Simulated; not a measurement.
C3H6O3 (`C1OCOCO1`). The species carries charge 0 and has multiplicity 1.

| atom | x (Å) | y (Å) | z (Å) |
| --- | --- | --- | --- |
| C1 | -0.205 | 1.324 | 0.012 |
| O2 | -0.713 | 0.659 | -1.119 |
| C3 | -0.449 | -0.720 | -1.037 |
| O4 | 0.752 | -0.952 | -0.360 |
| C5 | 0.632 | -0.584 | 0.990 |
| O6 | -0.257 | 0.494 | 1.137 |
| H7 | 0.830 | 1.646 | -0.176 |
| H8 | -0.839 | 2.188 | 0.207 |
| H9 | -0.338 | -1.101 | -2.051 |
| H10 | -1.279 | -1.230 | -0.527 |
| H11 | 1.643 | -0.323 | 1.327 |
| H12 | 0.222 | -1.401 | 1.597 |

Problem. Give the diagnostics of a CCSD(T)/def2-TZVPP run (frozen core). (Estimate.)

Solution. Computed: T1 = 0.0119, largest single amplitude 0.016, largest double 0.010, (T) share of the correlation energy 3.8 %, 9 CCSD cycles. The RHF solution is stable towards an unrestricted one. T1 lies under the customary mark of 0.02 for closed shells.
